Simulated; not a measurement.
The input, for the program:

```yaml
crystal:
  periodic: [false, false, false]
  atoms:
    - {symbol: P, position_ang: [0.045627, 0.000000, 0.000000]}
    - {symbol: H, position_ang: [0.161577, 0.000000, -1.514668]}
    - {symbol: H, position_ang: [-0.862630, 1.078238, 0.000000]}
    - {symbol: H, position_ang: [-0.862630, -1.078238, 0.000000]}
    - {symbol: H, position_ang: [0.161577, 0.000000, 1.514668]}
basis:
  gaussian: {orbitals: "6-31G*"}
total_charge: 1
correlation: {active_space: {window: {electrons: 2, orbitals: 2}, states: [{multiplicity: 1, weights: [1, 1]}], root: 5}}
```

```sh
$ dft run in.yaml --threads 1 --pin off --events-out ev --progress --plain --max-ram 2393MiB
```

What does the program do with this input?

Refused. The input was made wrong on purpose (root beyond the states), so the run isn't a sound calculation of what was asked.
```
Error: the active space averages no state 5, counted from zero
```

The run behind this (5 atoms in its input) lasted 0.03 s of wall time on one thread of Arm Neoverse V1. The host was shared with other jobs. The program was a development build.
